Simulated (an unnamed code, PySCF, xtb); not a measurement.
Bond stretch in NH, singlet (an excited spin state: the ground state is a triplet).

- GFN1-xTB (xtb)
- RCCSD = CCSD on RHF/cc-pVTZ, frozen core run with the unnamed code
- RKS-LDA (SVWN5)/6-31G* = restricted LDA (SVWN5)/6-31G*, spherical d run with PySCF

Total energies in hartree (comparable only within one method and basis):

```tsv
R / Å	GFN1-xTB	RCCSD	RKS-LDA (SVWN5)/6-31G*
0.73	-3.39498	-54.92276	-54.48829
0.80	-3.47117	-54.99300	-54.56394
0.85	-3.50334	-55.02391	-54.59794
0.89	-3.51997	-55.04035	-54.61650
0.93	-3.53064	-55.05114	-54.62919
0.97	-3.53681	-55.05751	-54.63727
0.99	-3.53857	-55.05936	-54.63991
1.03	-3.53997	-55.06086	-54.64290
1.07	-3.53912	-55.06001	-54.64343
1.11	-3.53654	-55.05735	-54.64204
1.14	-3.53371	-55.05443	-54.64001
1.22	-3.52334	-55.04391	-54.63165
1.29	-3.51176	-55.03269	-54.62204
1.39	-3.49291	-55.01529	-54.60647
1.50	-3.47147	-54.99605	-54.58851
1.62	-3.44901	-54.97633	-54.56921
1.82	-3.41511	-54.94824	-54.53937
1.99	-3.39057	—	-54.51697
2.26	-3.36021	—	-54.48741
2.55	-3.33788	—	-54.46329
2.97	-3.31895	—	-54.43943
3.45	—	—	-54.42335
```

A dash means that the run gave no value there, or that the column was ended at a point which the program doubted or which failed a test of continuity chosen for this set; such a test can also cut sound points.

The T1 diagnostic of CCSD on the restricted reference of RCCSD exceeds 0.045 at 2.55 to 3.45 Å. The restricted form behind RKS-LDA (SVWN5)/6-31G* keeps the bonding electrons paired and can't separate into open-shell fragments.
